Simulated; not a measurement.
Born–Oppenheimer molecular dynamics of BH3O (5 atoms, charge 0, multiplicity 1). It goes on from the last frame of an earlier run, with new velocities.

Theory: RKS PBE/def2-SVP.

```yaml
ensemble: NVE (velocity Verlet)
time_step: 0.5 fs
steps_asked: 100
starting_velocities_drawn_for: 1000 K
seed: 328573
```

First frame:

```xyz
5
Properties=species:S:1:pos:R:3
B -0.030 -0.030 -0.010
O 0.007 -0.113 1.364
H -0.808 -0.185 1.893
H 1.115 0.077 -0.487
H -1.089 -0.006 -0.683
```

(1) What does the run give?

(2) What happens to the structure?

(3) How do temperature and energy run in time?

Answers

(1) All steps were run.

```yaml
steps_done: 100
time_covered: 50 fs
mean_temperature_over_the_second_half: 659 K
spread_of_the_potential_energy_over_the_second_half: 18.1 meV per atom
mean_potential_energy_of_the_second_half_above_the_start: 26.6 meV per atom
```

The conserved energy stayed within 0.35 meV per atom of its start (net change 0.2 meV per atom), so the integration is sound. A run of 0.05 ps of so small a system gives no equilibrium averages.

(2) The same pairs are bonded in the first frame and the last. Pairs count as bonded within 1.25 times the sum of covalent radii (0.12 Å more for H–H). This is one draw of velocities; another would differ in detail.

(3) 
```tsv
time (fs)	T (K)	potential energy less start (eV)	conserved less start (meV/atom)
0	1000	0.000	0.00
4	586	0.162	0.29
8	383	0.240	0.26
12	474	0.205	0.25
16	719	0.110	0.24
20	672	0.128	0.14
24	509	0.191	0.23
28	777	0.087	0.11
32	699	0.117	0.06
36	264	0.287	0.25
40	569	0.168	0.20
44	1038	-0.014	0.15
48	714	0.112	0.24
```

Run time: 45 s on 1 thread of Arm Neoverse V2, with other jobs on the host, peak memory 0.08 GiB.
